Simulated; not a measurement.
Born–Oppenheimer molecular dynamics of H4OSi (6 atoms, charge 0, multiplicity 1). It starts at the highest image of a converged band. Of that band: Beside the main top the profile has a ripple of under 15 meV (maxima at images 1, 4), which may be a very shallow well or noise. Neighbouring images differ by up to 2.1 eV, so the band resolves the path poorly. A vibrational analysis at the climbing image gives one clearly imaginary mode, 1502i cm⁻¹: a first-order saddle point.

Computed with RKS PBE0-D4/6-31G* in the program.

| Item | Value |
| --- | --- |
| ensemble | NVE (velocity Verlet) |
| time step | 0.5 fs |
| steps asked | 200 |
| starting velocities drawn for | 300 K |
| seed | 3832 |

First frame:

```xyz
6
Properties=species:S:1:pos:R:3
Si 0.166 0.035 -0.341
O 0.684 0.205 1.499
H 0.563 -0.638 1.969
H 1.530 -0.007 0.555
H -0.711 1.231 -0.552
H -0.811 -1.107 -0.312
```

(1) How far do the bonds stretch over the last three quarters of this one trajectory? (Pairs bonded in most of those frames.)

Answers

(1) 
| bond | mean (Å) | spread (Å) | shortest | longest |
| --- | --- | --- | --- | --- |
| Si1–H5 | 1.545 | 0.027 | 1.49 | 1.60 |
| Si1–H6 | 1.534 | 0.021 | 1.49 | 1.57 |
| O2–H3 | 0.973 | 0.022 | 0.93 | 1.02 |
| O2–H4 | 0.979 | 0.034 | 0.92 | 1.03 |

Pairs bonded in part of these frames only: Si1–O2 11 %.

Mean temperature of the second half: 773 K. The conserved energy stayed within 0.3 meV per atom of its start (net change -0.1 meV per atom), so the integration is sound. The kinetic energy rose, since the run started high on the potential surface and went downhill. It ends in pieces (H2O + H2Si), so much of that is their flight and rotation, not heat. A run of 0.1 ps of so small a system gives no equilibrium averages. The orbitals stay closed-shell, which can raise the energy where a bond breaks towards radicals; this wasn't checked here.

Run time: 3.9 min on 1 thread of Intel(R) Xeon(R) Platinum 8259CL CPU @ 2.50GHz (Skylake/Cascade Lake), with other jobs on the host, peak memory 0.1 GiB.
